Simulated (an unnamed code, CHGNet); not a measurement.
# Chalcopyrite CdGeAs2: volume per atom by level of theory

No measured value is used here.

| level (code) | value (Å³/atom) |
|---|---|
| CHGNet-r²SCAN (CHGNet) | 25.35 |
| LDA (unnamed code) | 24.21 |
| BLYP (unnamed code) | 28.02 |
| PBE (unnamed code) | (withheld) |
| revPBE (unnamed code) | (withheld) |
| RPBE (unnamed code) | (withheld) |
| PBE-D4 (unnamed code) | 25.20 |
| PBEsol-D3(BJ) (unnamed code) | 24.18 |
| rVV10 (unnamed code) | 26.72 |
| r²SCAN-D4 (unnamed code) | 24.97 |
| r²SCAN+rVV10 (unnamed code) | 24.93 |

**Question.** What belongs in the gaps?

**Answer.** 
- PBE (unnamed code), value (Å³/atom): 26.26
- revPBE (unnamed code), value (Å³/atom): 26.91
- RPBE (unnamed code), value (Å³/atom): 27.16

BLYP gives the largest cell of these levels, in the same chalcopyrite structure: it commonly overestimates the volumes of such solids. Cutoffs differ between the levels. The unnamed code's density-functional and Hartree–Fock values are scalar-relativistic unless marked +SOC, with PAW data made under PBE.

Machine-learned potentials (CHGNet-r²SCAN) are trained on DFT data, which may include these solids.
